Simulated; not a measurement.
Input (B3LYP-D3(BJ)/def2-TZVP):

Input:
```yaml
crystal:
  periodic: [false, false, false]
  atoms:
    - {symbol: Li, position_ang: [-0.39047704, -0.35439148, -0.51798174]}
    - {symbol: F, position_ang: [0.38899605, 0.35360898, 0.55428033]}
basis:
  gaussian:
    orbitals: def2-TZVP
hamiltonian:
  xc: b3lyp
  dispersion: d3bj
magnetization: {spin_polarized: true, initial_magnetization: 2}
relax: {f_tol: 0.002, max_steps: 150}
```

End of the output:

```
relax step   7: F+E_penalty+E_count = -2918.77426990 eV  Δ(F+E_penalty+E_count) = -1.181e-2 eV  max|allowed force component| = 3.083e-2 eV/Å  Δτ_max = 0.1044 Å  (34 SCF iters, accepted)
these checks for a lower state are left out or cut short: starts, cluster_reference, orbital_swaps, neighbouring_geometries, increment
integrals: 0.00 GiB planned
285 factors; their error is unknown
mean field: 0.09 GiB planned
mean field -2918.75998754 eV, -107.2624511354 hartree, gradient 2.0e-6 eV, S^2 2.001610; 0 other end points of the search recorded, 0 dependent functions left out
the calculation of the forces begins
reference -2918.76019607 eV, -107.2624587988 hartree; 7, 5 occupied and 38, 40 virtual orbitals, 285 factors
relax step   8: F+E_penalty+E_count = -2918.78564724 eV  Δ(F+E_penalty+E_count) = -1.138e-2 eV  max|allowed force component| = 1.070e-2 eV/Å  Δτ_max = 0.2000 Å  (35 SCF iters, accepted)
these checks for a lower state are left out or cut short: starts, cluster_reference, orbital_swaps, neighbouring_geometries, increment
integrals: 0.00 GiB planned
285 factors; their error is unknown
mean field: 0.09 GiB planned
mean field evaluation 96: about -2918.7532 eV, gradient 1.6e-3 eV
mean field -2918.76586969 eV, -107.2626673005 hartree, gradient 8.2e-6 eV, S^2 2.001601; 0 other end points of the search recorded, 0 dependent functions left out
the calculation of the forces begins
reference -2918.76607690 eV, -107.2626749153 hartree; 7, 5 occupied and 38, 40 virtual orbitals, 285 factors
relax step   9: F+E_penalty+E_count = -2918.78758723 eV  Δ(F+E_penalty+E_count) = -1.940e-3 eV  max|allowed force component| = 2.760e-3 eV/Å  Δτ_max = 0.1063 Å  (32 SCF iters, accepted)
these checks for a lower state are left out or cut short: starts, cluster_reference, orbital_swaps, neighbouring_geometries, increment
integrals: 0.00 GiB planned
285 factors; their error is unknown
mean field: 0.09 GiB planned
mean field -2918.76745033 eV, -107.2627253880 hartree, gradient 2.4e-6 eV, S^2 2.001597; 0 other end points of the search recorded, 0 dependent functions left out
the calculation of the forces begins
reference -2918.76765748 eV, -107.2627330007 hartree; 7, 5 occupied and 38, 40 virtual orbitals, 285 factors
relax step  10: F+E_penalty+E_count = -2918.78775804 eV  Δ(F+E_penalty+E_count) = -1.708e-4 eV  max|allowed force component| = 5.969e-4 eV/Å  Δτ_max = 0.0370 Å  (34 SCF iters, accepted)
these checks for a lower state are left out or cut short: starts, cluster_reference, orbital_swaps, neighbouring_geometries, increment
integrals: 0.00 GiB planned
285 factors; their error is unknown
mean field: 0.09 GiB planned
mean field -2918.76784780 eV, -107.2627399948 hartree, gradient 9.3e-6 eV, S^2 2.001596; 0 other end points of the search recorded, 0 dependent functions left out
the calculation of the forces begins
reference -2918.76805503 eV, -107.2627476105 hartree; 7, 5 occupied and 38, 40 virtual orbitals, 285 factors
relax step  11: F+E_penalty+E_count = -2918.78776740 eV  Δ(F+E_penalty+E_count) = -9.363e-6 eV  max|allowed force component| = 6.267e-5 eV/Å  Δτ_max = 0.0102 Å  (28 SCF iters, accepted)
integrals: 0.00 GiB planned
285 factors; their error is unknown
mean field: 0.09 GiB planned
mean field evaluation 128: about -2918.6278 eV, gradient 7.1e0 eV
mean field -2918.76784780 eV, -107.2627399948 hartree, gradient 9.3e-6 eV, S^2 2.001596; 2 other end points of the search recorded, 0 dependent functions left out
the calculation of the forces begins
reference -2918.76805503 eV, -107.2627476105 hartree; 7, 5 occupied and 38, 40 virtual orbitals, 285 factors
Total energy: -2918.78797464 eV, -107.2634796424 hartree
Atom 0 at    -0.919843    -0.835218    -1.246190 Å, force    -0.000046    -0.000041    -0.000063 eV/Å
Atom 1 at     0.918362     0.834435     1.282489 Å, force     0.000046     0.000041     0.000063 eV/Å
Dipole moment:     0.044807     0.040698     0.061638 e Å
```
